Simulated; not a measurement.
# Na+ + ClNa (Na2Cl+): an exchange reaction of three atoms

A grid of calculations on Na+ + ClNa (the system Na + ClNa), charge +1, to see where the energy is lowest and how it rises around there.

Computed with an electronic-structure code. Level: RKS PBE-D4/def2-TZVPD.

### Step 1. Reference run: NaCl, relaxed

input.yaml reads:

```yaml
crystal:
  periodic: [false, false, false]
  atoms:
    - { symbol: Cl, position_ang: [0.0, 0.0, 0.0] }
    - { symbol: Na, position_ang: [2.68, 0.0, 0.0] }
basis:
  gaussian: { orbitals: def2-TZVPD }
hamiltonian:
  xc: pbe
  dispersion: d4
output:
  forces: true
relax:
  f_tol: 0.003
  max_steps: 120
```

Launch:

```console
$ dft run input.yaml --threads 1 --pin off --max-ram 2560MiB --backend cpu --events-out ev --progress --plain --runs-dir out
```

The program printed, cut to the lines that bear on the results:

```text
Warning: RAYON_NUM_THREADS=1 ignored (pool sized by the plan → 1); use --threads N
[...]
Functional definition: PBE
[...]
598 factors; their error is unknown
[...]
mean field -16932.62878587 eV, -622.2626305327 hartree, gradient 6.5e-6 eV, S^2 0.000000; 0 other end points of the search recorded, 0 dependent functions left out
[...]
reference -16932.62883080 eV, -622.2626321839 hartree; 14, 14 occupied and 67, 67 virtual orbitals, 598 factors
relax step   1: F+E_penalty+E_count = -16932.64635180 eV  Δ(F+E_penalty+E_count) = +0.000e0 eV  max|allowed force component| = 1.096e0 eV/Å  Δτ_max = 0.0000 Å  (26 SCF iters, accepted)
[...]
relax step   5: F+E_penalty+E_count = -16932.85159512 eV  Δ(F+E_penalty+E_count) = -1.621e-4 eV  max|allowed force component| = 6.413e-3 eV/Å  Δτ_max = 0.0041 Å  (20 SCF iters, accepted)
[...]
relax step   6: F+E_penalty+E_count = -16932.85159834 eV  Δ(F+E_penalty+E_count) = -3.218e-6 eV  max|allowed force component| = 7.335e-6 eV/Å  Δτ_max = 0.0005 Å  (19 SCF iters, accepted)
598 factors; their error is unknown
mean field -16932.83438444 eV, -622.2701861410 hartree, gradient 1.6e-5 eV, S^2 0.000000; 1 other end points of the search recorded, 0 dependent functions left out
[...]
reference -16932.83442674 eV, -622.2701876952 hartree; 14, 14 occupied and 67, 67 virtual orbitals, 598 factors
Total energy: -16932.85164063 eV, -622.2708202942 hartree
Atom 0 at     0.153770     0.000000    -0.000000 Å, force     0.000007     0.000000     0.000000 eV/Å
Atom 1 at     2.526230    -0.000000     0.000000 Å, force    -0.000007    -0.000000    -0.000000 eV/Å
Dipole moment:     1.784159     0.000000     0.000000 e Å
```

Wall time 10 s (1 thread of Arm Neoverse V1, shared host); peak memory 0.12 GiB.

Along the way: (the energy doesn't fall at every step)

```csv
step,energy from step 1 (eV),largest force component (eV/Å)
1,0.0000,1.0964
2,-0.1483,0.7033
3,-0.1299,1.1845
4,-0.2051,0.0454
5,-0.2052,0.0064
6,-0.2052,0.0000
```

The bond:

```csv
bond,before (Å),after (Å),change (Å)
Cl1–Na2,2.680,2.372,-0.308
```

### Step 2. The grid

First coordinate, distance Na1–Cl2: 17 values from 2.144 to 4.144 Å. Second coordinate, distance Cl2–Na3: 17 values from 2.144 to 4.144 Å.

Nothing else is relaxed (the angle Na1–Cl2–Na3 is fixed at 90 degrees). Energies count from Na with charge +1 far from the relaxed ClNa (each part in its own basis).

Below, 3 of the grid's runs; all are launched alike.

### Step 3. Point distance Na1–Cl2 = 2.956 Å, distance Cl2–Na3 = 2.474 Å

input.yaml reads:

```yaml
crystal:
  periodic: [false, false, false]
  atoms:
    - { symbol: Na, position_ang: [-2.956, 0.0, 0.0] }
    - { symbol: Cl, position_ang: [0.0, 0.0, 0.0] }
    - { symbol: Na, position_ang: [0.0, 2.474, 0.0] }
total_charge: 1
basis:
  gaussian: { orbitals: def2-TZVPD }
hamiltonian:
  xc: pbe
  dispersion: d4
output:
  forces: true
```

Launch:

```console
$ dft run input.yaml --threads 1 --pin off --max-ram 2560MiB --backend cpu --events-out ev --progress --plain --runs-dir out
```

The program printed, cut to the lines that bear on the results:

```text
Warning: RAYON_NUM_THREADS=1 ignored (pool sized by the plan → 1); use --threads N
[...]
Functional definition: PBE
[...]
916 factors; their error is unknown
[...]
mean field -21341.41512888 eV, -784.2825402557 hartree, gradient 3.2e-5 eV, S^2 0.000000; 0 other end points of the search recorded, 0 dependent functions left out
[...]
reference -21341.41519479 eV, -784.2825426779 hartree; 19, 19 occupied and 97, 97 virtual orbitals, 916 factors
Total energy: -21341.45205474 eV, -784.2838972559 hartree
Atom 0 at    -2.956000     0.000000     0.000000 Å, force     0.688798    -0.353686    -0.000000 eV/Å
Atom 1 at     0.000000     0.000000     0.000000 Å, force    -1.111391     0.325456     0.000000 eV/Å
Atom 2 at     0.000000     2.474000     0.000000 Å, force     0.422593     0.028230    -0.000000 eV/Å
Dipole moment:    -1.617246     1.252775     0.000000 e Å
```

Wall time 3.9 s (1 thread of Arm Neoverse V1, shared host); peak memory 0.14 GiB.

On the map this point reads −128 kJ/mol.

### Step 4. Grid point distance Na1–Cl2 = 3.520 Å, distance Cl2–Na3 = 2.956 Å

input.yaml reads:

```yaml
crystal:
  periodic: [false, false, false]
  atoms:
    - { symbol: Na, position_ang: [-3.52, 0.0, 0.0] }
    - { symbol: Cl, position_ang: [0.0, 0.0, 0.0] }
    - { symbol: Na, position_ang: [0.0, 2.956, 0.0] }
total_charge: 1
basis:
  gaussian: { orbitals: def2-TZVPD }
hamiltonian:
  xc: pbe
  dispersion: d4
output:
  forces: true
```

Launch:

```console
$ dft run input.yaml --threads 1 --pin off --max-ram 2560MiB --backend cpu --events-out ev --progress --plain --runs-dir out
```

The program printed, cut to the lines that bear on the results:

```text
Warning: RAYON_NUM_THREADS=1 ignored (pool sized by the plan → 1); use --threads N
[...]
Functional definition: PBE
[...]
916 factors; their error is unknown
[...]
mean field -21340.70457183 eV, -784.2564277656 hartree, gradient 6.0e-5 eV, S^2 0.000000; 0 other end points of the search recorded, 0 dependent functions left out
[...]
reference -21340.70463776 eV, -784.2564301884 hartree; 19, 19 occupied and 97, 97 virtual orbitals, 916 factors
Total energy: -21340.80855984 eV, -784.2602492545 hartree
Atom 0 at    -3.520000     0.000000     0.000000 Å, force     0.744219    -0.243892     0.000000 eV/Å
Atom 1 at     0.000000     0.000000     0.000000 Å, force    -1.034646     1.037913     0.000000 eV/Å
Atom 2 at     0.000000     2.956000     0.000000 Å, force     0.290427    -0.794021    -0.000000 eV/Å
Dipole moment:    -2.017863     1.553319    -0.000000 e Å
```

Run time: 3.1 s. Hardware: 1 thread of Arm Neoverse V1, shared host; peak memory 0.14 GiB.

On the map this point reads −66 kJ/mol.

### Step 5. Grid point distance Na1–Cl2 = 2.474 Å, distance Cl2–Na3 = 2.474 Å

input.yaml reads:

```yaml
crystal:
  periodic: [false, false, false]
  atoms:
    - { symbol: Na, position_ang: [-2.474, 0.0, 0.0] }
    - { symbol: Cl, position_ang: [0.0, 0.0, 0.0] }
    - { symbol: Na, position_ang: [0.0, 2.474, 0.0] }
total_charge: 1
basis:
  gaussian: { orbitals: def2-TZVPD }
hamiltonian:
  xc: pbe
  dispersion: d4
output:
  forces: true
```

Launch:

```console
$ dft run input.yaml --threads 1 --pin off --max-ram 2560MiB --backend cpu --events-out ev --progress --plain --runs-dir out
```

The program printed, cut to the lines that bear on the results:

```text
Warning: RAYON_NUM_THREADS=1 ignored (pool sized by the plan → 1); use --threads N
[...]
Functional definition: PBE
[...]
916 factors; their error is unknown
[...]
mean field -21341.61529639 eV, -784.2898962758 hartree, gradient 5.9e-5 eV, S^2 0.000000; 0 other end points of the search recorded, 0 dependent functions left out
[...]
reference -21341.61535770 eV, -784.2898985291 hartree; 19, 19 occupied and 97, 97 virtual orbitals, 916 factors
Total energy: -21341.65293512 eV, -784.2912794737 hartree
Atom 0 at    -2.474000     0.000000     0.000000 Å, force    -0.165531    -0.478521     0.000000 eV/Å
Atom 1 at     0.000000     0.000000     0.000000 Å, force    -0.312990     0.312990    -0.000000 eV/Å
Atom 2 at     0.000000     2.474000     0.000000 Å, force     0.478521     0.165531     0.000000 eV/Å
Dipole moment:    -1.275935     1.275935    -0.000000 e Å
```

It took 3.1 s on 1 thread of Arm Neoverse V1, shared host; peak memory 0.14 GiB.

On the map this point reads −148 kJ/mol.

### Step 6. Energy over the grid

153 points were computed, 136 more follow by symmetry. Energies in kJ/mol, from Na with charge +1 far from the relaxed ClNa (each part in its own basis); the table lists every other line.

```
distance Cl2–Na3 (Å) ↓, distance Na1–Cl2 (Å) →  2.144  2.278  2.474  2.703  2.956  3.230  3.520  3.825  4.144
                                         4.144    −33    −56    −62    −50    −28     −5     22     48     70
                                         3.825    −47    −71    −78    −67    −46    −24      1     26     48
                                         3.520    −63    −87    −96    −86    −66    −47    −23      1     22
                                         3.230    −75   −101   −112   −104    −87    −69    −47    −24     −5
                                         2.956    −91   −117   −128   −121   −104    −87    −66    −46    −28
                                         2.703   −104   −131   −143   −137   −121   −104    −86    −67    −50
                                         2.474   −106   −134   −148   −143   −128   −112    −96    −78    −62
                                         2.278    −90   −119   −134   −131   −117   −101    −87    −71    −56
                                         2.144    −60    −90   −106   −104    −91    −75    −63    −47    −33
```

On the same grid, largest force on an atom (eV/Å):

```
distance Cl2–Na3 (Å) ↓, distance Na1–Cl2 (Å) →  2.144  2.278  2.474  2.703  2.956  3.230  3.520  3.825  4.144
                                         4.144   2.66   1.14   0.86   1.26   1.35   1.34   1.36   1.27   1.17
                                         3.825   2.73   1.24   0.97   1.33   1.41   1.40   1.43   1.35   1.27
                                         3.520   2.82   1.34   1.07   1.40   1.47   1.46   1.51   1.43   1.36
                                         3.230   2.91   1.37   1.03   1.36   1.45   1.39   1.46   1.40   1.34
                                         2.956   2.95   1.45   1.16   1.45   1.55   1.45   1.47   1.41   1.35
                                         2.703   3.04   1.46   0.97   1.31   1.45   1.36   1.40   1.33   1.26
                                         2.474   3.13   1.55   0.51   0.97   1.16   1.03   1.07   0.97   0.86
                                         2.278   3.21   1.63   1.55   1.46   1.45   1.37   1.34   1.24   1.14
                                         2.144   3.51   3.21   3.13   3.04   2.95   2.91   2.82   2.73   2.66
```

### Step 7. What came out

```
                       quantity                                                                                                                                                       value
                   lowest point                                                                                         distance Na1–Cl2 = 2.474 Å, distance Cl2–Na3 = 2.474 Å, −148 kJ/mol
         highest computed point                                                                         distance Na1–Cl2 = 4.144 Å, distance Cl2–Na3 = 4.144 Å, 218 kJ/mol above the lowest
largest force on an atom (eV/Å)  0.51 at distance Na1–Cl2 = 2.474 Å, distance Cl2–Na3 = 2.474 Å to 3.51 at distance Na1–Cl2 = 2.144 Å, distance Cl2–Na3 = 2.144 Å; 0.51 at the lowest point
        time for the whole task                                                                                                                              9 min on 1 thread, shared host
```

**Reading.** The lowest computed point is at distance Na1–Cl2 = 2.474 Å, distance Cl2–Na3 = 2.474 Å, −148 kJ/mol from Na with charge +1 far from the relaxed ClNa (each part in its own basis). The grid shows no other well, apart from its symmetry copies. The highest computed point, distance Na1–Cl2 = 4.144 Å, distance Cl2–Na3 = 4.144 Å, lies 218 kJ/mol above the lowest. Round the minimum the two coordinates are nearly uncoupled. 
